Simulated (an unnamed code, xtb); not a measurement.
Pulling on the S1–H2 bond in H2S (SMILES S) (multiplicity 1 held, fragments rigid). Energies count from the point at 1.343 Å.
Geometry at that point (charge 0, multiplicity 1):
```xyz
3

S     -0.00037     0.10311     0.00000
H     -0.96731    -0.82833     0.00000
H      0.97319    -0.82142     0.00000
```

Unrestricted levels (U-) break spin symmetry where that is lower. Active spaces are followed from a long bond inwards. Curves can end on different states.

Frozen-core correlation.

The values were computed with the unnamed code (Gaussian orbitals); xtb for the GFN methods. Each number belongs to the level named beside it. The GFN methods have no spin term and hold the electronic entropy of 300 K.

Energies in kcal/mol.

```
R (Å)  GFN2-xTB  U-HF/cc-pV(T+d)Z  U-r2SCAN/cc-pV(T+d)Z  U-CCSD(T)/cc-pV(T+d)Z  FIC-NEVPT4(SD) on CASSCF(4,3)/cc-pV(T+d)Z  FIC-MRCISD+Q on CASSCF(4,3)/cc-pV(T+d)Z
-----  --------  ----------------  --------------------  ---------------------  -----------------------------------------  ---------------------------------------
1.074      30.1              34.4                  35.9                   35.3                                       35.1                                     35.3
1.208       4.6               5.8                   6.8                    6.5                                        6.7                                      6.5
1.343       0.0               0.0                   0.0                    0.0                                        0.0                                      0.0
1.477       4.2               5.9                   4.5                    4.7                                        4.5                                      4.7
1.611      12.2              17.5                  14.4                   14.7                                       14.3                                     14.6
1.813      26.8              39.1                  33.0                   33.0                                       32.2                                     32.7
2.014      41.9              53.9                  51.9                   51.2                                       49.4                                     50.0
2.350      64.2              63.8                  74.8                   75.6                                       71.1                                     71.7
2.685      80.5              66.9                  85.3                   88.3                                       83.2                                     83.9
3.088      91.3              68.0                  90.6                   92.4                                       89.5                                     90.2
3.625      97.1              68.3                  92.9                   93.4                                       91.9                                     92.6
4.296      98.6              68.4                  93.5                   93.6                                       92.5                                     93.2
```

Doubts at one or more of the structures used: a spin-contaminated determinant (U-HF/cc-pV(T+d)Z, U-r2SCAN/cc-pV(T+d)Z, U-CCSD(T)/cc-pV(T+d)Z); T1 above 0.05 (U-CCSD(T)/cc-pV(T+d)Z); active orbitals that take no part (FIC-NEVPT4(SD) on CASSCF(4,3)/cc-pV(T+d)Z, FIC-MRCISD+Q on CASSCF(4,3)/cc-pV(T+d)Z).

The unnamed code is a first-principles code.
